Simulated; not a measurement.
This script for an active-space calculation of ClHSi, SMILES [SiH]Cl with the program, Python API holds a mistake.

`cas.py`:
```python
import dft

geometry_ang = [
    ('Si', [-0.4476, 0.4308, -0.2066]),
    ('Cl', [1.3, 0.4345, 0.7614]),
    ('H', [-0.8634, -0.9301, -0.5681]),
]
system = dft.Crystal.molecule()
for symbol, xyz in geometry_ang:
    system = system.atom(symbol, xyz)

setup = (
    system.calculation()
    .basis(gaussian='cc-pVDZ')
    .correlation(active_electrons=6, active_orbitals=6)
)
for method in [None]:
    report = (setup if method is None else setup.correlation(method)).run(cores=2).report
    space = report['configurations']
    state = space['states'][0]
    print(method or 'casscf', f'total {report["free_energy_ev"] / 27.211386246:.6f} Ha, active-space state {state["energy"]["hartree"]:.6f} Ha, mean field {report["reference_energy_ev"] / 27.211386246:.6f} Ha')
    print('  determinants', state['n_determinants'], ' natural occupations', [round(n, 3) for n in space['natural_occupations']])
print('effectively unpaired electrons, sum of min(n, 2 - n):', round(sum(min(n, 2 - n) for n in space['natural_occupations']), 3))
```

```console
$ python cas.py
Traceback (most recent call last):
  File "cas.py", line 18, in <module>
    report = (setup if method is None else setup.correlation(method)).run(cores=2).report
             ~~~~~~~~~~~~~~~~~~~~~~~~~~~~~~~~~~~~~~~~~~~~~~~~~~~~~~~~~~~~^^^^^^^^^
TypeError: Calculation.run() got an unexpected keyword argument 'cores'
```

Why does it end like this?

The fault: run() has no such keyword. Mended:

```diff
--- before
+++ after
@@ -17,3 +17,3 @@
 for method in [None]:
-    report = (setup if method is None else setup.correlation(method)).run(cores=2).report
+    report = (setup if method is None else setup.correlation(method)).run().report
     space = report['configurations']
```

After the fix:

```console
$ python cas.py
casscf total -749.048931 Ha, active-space state -749.048931 Ha, mean field -748.998161 Ha
  determinants 400  natural occupations [1.985, 1.982, 1.91, 0.093, 0.017, 0.014]
effectively unpaired electrons, sum of min(n, 2 - n): 0.247
```

Total energies depend on the basis set; only differences at equal settings carry meaning. The geometry is a force-field or estimated start, not a minimum of this method, and the basis set is short of its limit. The active space starts as a window about the frontier orbitals and is then optimised, not chosen by chemistry. The whole script took 5.1 s on 1 thread of Arm Neoverse V1 (shared host), peak memory 0.15 GiB.
